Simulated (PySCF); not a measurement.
Isomers of C4H6O, mass 70.042 u with the commonest isotopes. Level of theory: PySCF, PBE0-D3(BJ)/def2-SVP geometry optimisation, gas phase. One conformer each, none proved a minimum here; rigid rotors.

**Question.** Order these by rotational constant B, smallest first.
A. `C1OCC=C1`
B. `[CH3:1][O:2][CH:3]1[CH:4]=[CH:5]1` with C1–O2–C3–C4 -150°
C. `[O:1]=[CH:2][CH:3]1[CH2:4][CH2:5]1` with O1–C2–C3–C4 145°
D. `[CH2:1]=[CH:2][C:3]([CH3:4])=[O:5]` with C1–C2–C3–C4 0°
E. `[CH:1]#[C:2][O:3][CH2:4][CH3:5]` with C2–O3–C4–C5 69°

**Answer.** C (3191 MHz), E (3367 MHz), B (3624 MHz), D (4269 MHz), A (7985 MHz).

**Question.** Order these by dipole moment, largest first.
A. `[O:1]=[CH:2][CH:3]1[CH2:4][CH2:5]1` with O1–C2–C3–C4 145°
B. `[CH3:1][O:2][CH:3]1[CH:4]=[CH:5]1` with C1–O2–C3–C4 -150°
C. `C1=CCOC1`
D. `[CH:1]#[C:2][O:3][CH2:4][CH3:5]` with C2–O3–C4–C5 69°

**Answer.** A (3.14 D), D (2.21 D), C (1.64 D), B (1.27 D).

**Question.** Order these by rotational constant C, smallest first.
A. `[CH2:1]=[CH:2][C:3]([CH3:4])=[O:5]` with C1–C2–C3–C4 0°
B. `[CH:1]#[C:2][O:3][CH2:4][CH3:5]` with C2–O3–C4–C5 69°
C. `C1=CCOC1`
D. `[CH3:1][O:2][CH:3]1[CH:4]=[CH:5]1` with C1–O2–C3–C4 -150°
E. `[O:1]=[CH:2][CH:3]1[CH2:4][CH2:5]1` with O1–C2–C3–C4 145°

**Answer.** B (2861 MHz), A (2948 MHz), E (3042 MHz), D (3275 MHz), C (4231 MHz).

```json
{"SMILES": "O=CC1CC1", "point group": "Cs", "Ia (u·Å²)": "31.52", "Ib (u·Å²)": "158.36", "Ic (u·Å²)": "166.14", "κ": "-0.98", "μa (D)": "3.11", "μb (D)": "0.01", "μc (D)": "0.42"}
{"SMILES": "COC1C=C1", "point group": "C1", "Ia (u·Å²)": "31.36", "Ib (u·Å²)": "139.45", "Ic (u·Å²)": "154.33", "κ": "-0.95", "μa (D)": "0.45", "μb (D)": "1.11", "μc (D)": "0.42"}
{"SMILES": "C1=CCOC1", "point group": "C2v", "Ia (u·Å²)": "62.52", "Ib (u·Å²)": "63.29", "Ic (u·Å²)": "119.44", "κ": "0.95", "μa (D)": "1.64", "μb (D)": "0.01", "μc (D)": "0.00"}
{"SMILES": "C=CC(C)=O", "point group": "near Cs", "Ia (u·Å²)": "56.24", "Ib (u·Å²)": "118.39", "Ic (u·Å²)": "171.45", "κ": "-0.56", "μa (D)": "2.47", "μb (D)": "1.87", "μc (D)": "0.03"}
{"SMILES": "C#COCC", "point group": "C1", "Ia (u·Å²)": "41.65", "Ib (u·Å²)": "150.12", "Ic (u·Å²)": "176.62", "κ": "-0.89", "μa (D)": "1.95", "μb (D)": "0.66", "μc (D)": "0.81"}
```

Timing: 5 timed runs behind this (PBE0-D3(BJ)/def2-SVP geometry optimisation; inputs of 11 atoms) took 14 to 56 s of wall time each (median 25 s), on one thread (processor not recorded).
